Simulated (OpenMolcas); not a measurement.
**[BH3]− (SMILES [BH3-]): a chain of runs**

Aim: a single-point energy (ROHF/3-21G), then the energy (CASSCF(3,3)/3-21G), then a single-point energy (CASPT2(3,3)/3-21G), then a single-point energy (SC-NEVPT2(3,3)/3-21G), then a single-point energy (MRCI(3,3)/3-21G) of [BH3]−. 

The results are computed with OpenMolcas 26.06.

1 further run of the same task is left out (set aside as unsound or not needed).

## Step 1: The structure to begin with

The species is [BH3]− (4 atoms), meant as a doublet with charge -1. As SMILES, `[BH3-]`. The B1–H3 distance was set to 1.880 Å, away from the relaxed value. At this shape a bond of the SMILES string is far longer than usual.

Bond lengths: B1–H2 1.254 Å, B1–H4 1.254 Å. Angles: H2–B1–H4 111.5°. A long bond or contact: B1–H3 1.880 Å.

## Step 2: A single-point energy at ROHF/3-21G (run 1)

The input, step1.input:

```
&GATEWAY
 BasLib = $CurrDir
 Coord
 4
 angstrom
 B        0.365271       0.524574      -0.409904
 H        1.131921       1.014464       0.452386
 H       -0.279230      -1.161080       0.118390
 H       -0.573429       1.307764      -0.689184
 Basis = 3-21G
 Group = NoSym

&SEWARD

&SCF
 UHF
 Charge = -1
 Spin = 2
 Scramble = 0.25
 PrOrbitals = 1 1

&RASSCF
 FileOrb = $Project.UnaOrb
 Spin = 2
 Nactel = 1 0 0
 Inactive = 4
 Ras2 = 1
 OutOrbitals = Canonical
 OrbListing = Nothing
```

The basis set 3-21G is read from a file made from the Basis Set Exchange's data (not shown).

Run with:

```
$ export MOLCAS_MEM=1860
$ pymolcas step1.input > step1.log
```

Standard output:

```text
--- Start Module: gateway ---
[...]
--- Stop Module: gateway /rc=_RC_ALL_IS_WELL_ ---
[...]
      Basis functions           15
[...]
--- Start Module: scf ---
[...]
       Convergence after  17 Iterations
[...]
::    Total SCF energy                                -26.1275731258
[...]
      Total spin, S                                     0.5207748298
[...]
--- Stop Module: scf /rc=_RC_ALL_IS_WELL_ ---
--- Start Module: rasscf ---
[...]
      Number of active orbitals                  1
[...]
      Spin quantum number                      0.5
[...]
      Active orbitals                            1
[...]
      Number of CSFs                             1
[...]
      Number of root(s) required                 1
[...]
      Convergence after  9 iterations
[...]
      printout of CI-coefficients larger than  0.05 for root  1
      energy=     -26.125669
      conf/sym  1     Coeff  Weight
             1  u   1.00000 1.00000
      Natural orbitals and occupation numbers for root  1
      sym 1:   1.000000
      ************************************************************************************************************************
      *                                                    Final results                                                     *
[...]
::    RASSCF root number  1 Total energy:    -26.12566881
[...]
      Total electronic charge=    9.000000
      Total            charge=   -1.000000
[...]
      Dipole Moment (debye):
      Origin of the operator (angstrom)=    0.3066    0.4949   -0.3301
                   X=  6.6044E-01               Y=  2.0734E+00               Z= -4.5002E-01           Total=  2.2221E+00
      Center of Charge (angstrom)
[...]
--- Stop Module: rasscf /rc=_RC_ALL_IS_WELL_ ---
[...]
```

It took 2.5 s on 1 thread of Arm Neoverse V1, shared host; peak memory 0.37 GiB.

## Step 3: A single-point energy at CASSCF(3,3)/3-21G (run 2)

The input, step2.input:

```
&GATEWAY
 BASLIB
 $CurrDir
 COORD
 4
 angstrom
 B        0.365271       0.524574      -0.409904
 H        1.131921       1.014464       0.452386
 H       -0.279230      -1.161080       0.118390
 H       -0.573429       1.307764      -0.689184
 BASIS
 3-21G
 GROUP
 NoSym

&SEWARD

&RASSCF
 FILEORB
 $CurrDir/step1.RasOrb
 SPIN
 2
 NACTEL
 3 0 0
 INACTIVE
 3
 RAS2
 3
 ORBLISTING
 Nothing
 ORBAPPEAR
 Compact
```

The basis set 3-21G is read from a file made from the Basis Set Exchange's data (not shown).

Run with:

```
$ export MOLCAS_MEM=1860
$ pymolcas step2.input > step2.log
```

Standard output:

```text
--- Start Module: gateway ---
[...]
--- Stop Module: gateway /rc=_RC_ALL_IS_WELL_ ---
--- Start Module: seward ---
[...]
      Basis functions           15
--- Stop Module: seward /rc=_RC_ALL_IS_WELL_ ---
--- Start Module: rasscf ---
[...]
      Number of active orbitals                  3
[...]
      Spin quantum number                      0.5
[...]
      Active orbitals                            3
[...]
      Number of CSFs                             8
[...]
      Number of root(s) required                 1
[...]
      Convergence after 11 iterations
[...]
      printout of CI-coefficients larger than  0.05 for root  1
      energy=     -26.149965
      conf/sym  111     Coeff  Weight
             1  2u0   0.98116 0.96267
             4  udu   0.05234 0.00274
             8  0u2   0.17428 0.03037
      Natural orbitals and occupation numbers for root  1
      sym 1:   1.930257   1.000847   0.068896
      ************************************************************************************************************************
      *                                                    Final results                                                     *
[...]
::    RASSCF root number  1 Total energy:    -26.14996512
[...]
      Total electronic charge=    9.000000
      Total            charge=   -1.000000
[...]
      Dipole Moment (debye):
      Origin of the operator (angstrom)=    0.3066    0.4949   -0.3301
                   X=  4.2332E-01               Y=  1.3593E+00               Z= -2.7982E-01           Total=  1.4509E+00
      Center of Charge (angstrom)
[...]
--- Stop Module: rasscf /rc=_RC_ALL_IS_WELL_ ---
[...]
```

Run time: 1.7 s. Hardware: 1 thread of Arm Neoverse V1, shared host; peak memory 0.37 GiB.

## Step 4: A single-point energy at CASPT2(3,3)/3-21G (run 3)

The input, step3.input:

```
&GATEWAY
 BasLib=$CurrDir
 Coord
 4
 angstrom
 B        0.365271       0.524574      -0.409904
 H        1.131921       1.014464       0.452386
 H       -0.279230      -1.161080       0.118390
 H       -0.573429       1.307764      -0.689184
 Basis=3-21G
 Group=NoSym

&SEWARD

&RASSCF
 FileOrb=$CurrDir/step2.RasOrb
 Spin=2
 Nactel=3 0 0
 Inactive=3
 Ras2=3
 OrbListing=Nothing
 OrbAppear=Compact

&CASPT2
 Imaginary=0.1
 Frozen=1
```

The basis set 3-21G is read from a file made from the Basis Set Exchange's data (not shown).

Run with:

```
$ export MOLCAS_MEM=1860
$ pymolcas step3.input > step3.log
```

Standard output:

```text
--- Start Module: gateway ---
[...]
--- Stop Module: gateway /rc=_RC_ALL_IS_WELL_ ---
[...]
      Basis functions           15
[...]
--- Start Module: rasscf ---
[...]
      Number of active orbitals                  3
[...]
      Spin quantum number                      0.5
[...]
      Active orbitals                            3
[...]
      Number of CSFs                             8
[...]
      Number of root(s) required                 1
[...]
      Convergence after  4 iterations
[...]
      printout of CI-coefficients larger than  0.05 for root  1
      energy=     -26.149965
      conf/sym  111     Coeff  Weight
             1  2u0   0.98116 0.96267
             4  udu   0.05234 0.00274
             8  0u2   0.17428 0.03037
      Natural orbitals and occupation numbers for root  1
      sym 1:   1.930257   1.000847   0.068897
      ************************************************************************************************************************
      *                                                    Final results                                                     *
[...]
::    RASSCF root number  1 Total energy:    -26.14996512
[...]
      Total electronic charge=    9.000000
      Total            charge=   -1.000000
[...]
      Dipole Moment (debye):
      Origin of the operator (angstrom)=    0.3066    0.4949   -0.3301
                   X=  4.2331E-01               Y=  1.3592E+00               Z= -2.7981E-01           Total=  1.4509E+00
      Center of Charge (angstrom)
[...]
--- Stop Module: rasscf /rc=_RC_ALL_IS_WELL_ ---
--- Start Module: caspt2 ---
[...]
      E2 (Variational):          -0.0473077923
      Total energy:             -26.1972729112
[...]
      Reference weight:           0.97868
[...]
::    CASPT2 Root  1     Total energy:    -26.19727291
[...]
--- Stop Module: caspt2 /rc=_RC_ALL_IS_WELL_ ---
[...]
```

Wall time 1.7 s (1 thread of Arm Neoverse V1, shared host); peak memory 0.37 GiB.

## Step 5: The energy at SC-NEVPT2(3,3)/3-21G (run 4)

The input, step4.input:

```
&GATEWAY
  BasLib = $CurrDir
  Coord
  4
  angstrom
  B        0.365271       0.524574      -0.409904
  H        1.131921       1.014464       0.452386
  H       -0.279230      -1.161080       0.118390
  H       -0.573429       1.307764      -0.689184
  Basis = 3-21G
  Group = NoSym

&SEWARD

&RASSCF
  FileOrb = $CurrDir/step2.RasOrb
  Spin = 2
  Nactel = 3 0 0
  Inactive = 3
  Ras2 = 3
  OrbListing = Nothing
  OrbAppear = Compact

&CASPT2
  SC-NEVPT2
  Frozen = 1
```

The basis set 3-21G is read from a file made from the Basis Set Exchange's data (not shown).

Run with:

```
$ export MOLCAS_MEM=1860
$ pymolcas step4.input > step4.log
```

Standard output:

```text
--- Start Module: gateway ---
[...]
--- Stop Module: gateway /rc=_RC_ALL_IS_WELL_ ---
[...]
      Basis functions           15
[...]
--- Start Module: rasscf ---
[...]
      Number of active orbitals                  3
[...]
      Spin quantum number                      0.5
[...]
      Active orbitals                            3
[...]
      Number of CSFs                             8
[...]
      Number of root(s) required                 1
[...]
      Convergence after  4 iterations
[...]
      printout of CI-coefficients larger than  0.05 for root  1
      energy=     -26.149965
      conf/sym  111     Coeff  Weight
             1  2u0   0.98116 0.96267
             4  udu   0.05234 0.00274
             8  0u2   0.17428 0.03037
      Natural orbitals and occupation numbers for root  1
      sym 1:   1.930257   1.000847   0.068897
      ************************************************************************************************************************
      *                                                    Final results                                                     *
[...]
::    RASSCF root number  1 Total energy:    -26.14996512
[...]
      Total electronic charge=    9.000000
      Total            charge=   -1.000000
[...]
      Dipole Moment (debye):
      Origin of the operator (angstrom)=    0.3066    0.4949   -0.3301
                   X=  4.2331E-01               Y=  1.3592E+00               Z= -2.7981E-01           Total=  1.4509E+00
      Center of Charge (angstrom)
[...]
--- Stop Module: rasscf /rc=_RC_ALL_IS_WELL_ ---
--- Start Module: caspt2 ---
[...]
      E2 (Variational):          -0.0468259625
[...]
      E2 (Variational):          -0.0467363982
      Total energy:             -26.1967015170
[...]
      Reference weight:           0.97887
[...]
::    SC-NEVPT2 Root  1     Total energy:    -26.19670152
[...]
```

It took 1.7 s on 1 thread of Arm Neoverse V1, shared host; peak memory 0.37 GiB.

## Step 6: A single-point energy at MRCI(3,3)/3-21G (run 5)

The input, step5.input:

```
* BH3 MRCI
>>> EXPORT MOLCAS_PRINT=2

&GATEWAY
  BasLib = $CurrDir
  Coord
  4
  angstrom
  B        0.365271       0.524574      -0.409904
  H        1.131921       1.014464       0.452386
  H       -0.279230      -1.161080       0.118390
  H       -0.573429       1.307764      -0.689184
  Basis = 3-21G
  Group = NoSym

&SEWARD

&RASSCF
  FileOrb = $CurrDir/step2.RasOrb
  Spin = 2
  Nactel = 3 0 0
  Inactive = 3
  Ras2 = 3
  OrbListing = Nothing
  OrbAppear = Compact

&MOTRA
  LumOrb
  Frozen = 1

&GUGA
  Electrons = 7
  Spin = 2
  Inactive = 2
  Active = 3
  CIAll = 1

&MRCI
  SDCI
```

The basis set 3-21G is read from a file made from the Basis Set Exchange's data (not shown).

Run with:

```
$ export MOLCAS_MEM=1860
$ pymolcas step5.input > step5.log
```

Standard output:

```text
--- Start Module: gateway ---
[...]
--- Stop Module: gateway /rc=_RC_ALL_IS_WELL_ ---
[...]
      Basis functions           15
[...]
      Number of active orbitals                  3
[...]
      Spin quantum number                      0.5
[...]
      Active orbitals                            3
[...]
      Number of CSFs                             8
[...]
      Number of root(s) required                 1
[...]
      Convergence after  4 iterations
[...]
      printout of CI-coefficients larger than  0.05 for root  1
      energy=     -26.149965
      conf/sym  111     Coeff  Weight
             1  2u0   0.98116 0.96267
             4  udu   0.05234 0.00274
             8  0u2   0.17428 0.03037
      Natural orbitals and occupation numbers for root  1
      sym 1:   1.930257   1.000847   0.068897
      ************************************************************************************************************************
      *                                                    Final results                                                     *
[...]
::    RASSCF root number  1 Total energy:    -26.14996512
[...]
      Dipole Moment (debye):
      Origin of the operator (angstrom)=    0.3066    0.4949   -0.3301
                   X=  4.2331E-01               Y=  1.3592E+00               Z= -2.7981E-01           Total=  1.4509E+00
      Center of Charge (angstrom)
[...]
--- Start Module: guga ---
[...]
       (But an ACPF correction will be computed)
       USE THE DEFAULT ACPF G-VALUE GFAC=  0.28571428571428570
[...]
                      CI ENERGY:   -26.21101112
[...]
                ACPF CORRECTION:    -0.00172521
[...]
      Total electronic charge=    9.000000
      Total            charge=   -1.000000
[...]
     ACPF CORRECTION:     -0.00172521
[...]
  CI State   1     Total energy:    -26.21101112     QDav:     -0.00244291     QACPF:     -0.00172521
[...]
```

Run time: 1.8 s. Hardware: 1 thread of Arm Neoverse V1, shared host; peak memory 0.37 GiB.

## Step 7: What came out

| quantity | value |
| --- | --- |
| run 1, ROHF/3-21G: total energy | -26.12567 Eh |
| run 2, CASSCF(3,3)/3-21G: total energy | -26.14997 Eh |
| run 3, CASPT2(3,3)/3-21G: total energy | -26.19727 Eh |
| run 4, SC-NEVPT2(3,3)/3-21G: total energy | -26.19670 Eh |
| run 5, MRCI(3,3)/3-21G: total energy | -26.21101 Eh |

Mulliken charges (run 1, ROHF/3-21G) run from -0.36 on H3 to -0.18 on H2. Mulliken charges (run 2, CASSCF(3,3)/3-21G) run from -0.37 on B1 to -0.18 on H2; they depend strongly on the basis. Mulliken charges (run 3, CASPT2(3,3)/3-21G) of the CASSCF density run from -0.37 on B1 to -0.18 on H2. Mulliken charges (run 5, MRCI(3,3)/3-21G) of the CASSCF density run from -0.37 on B1 to -0.18 on H2.
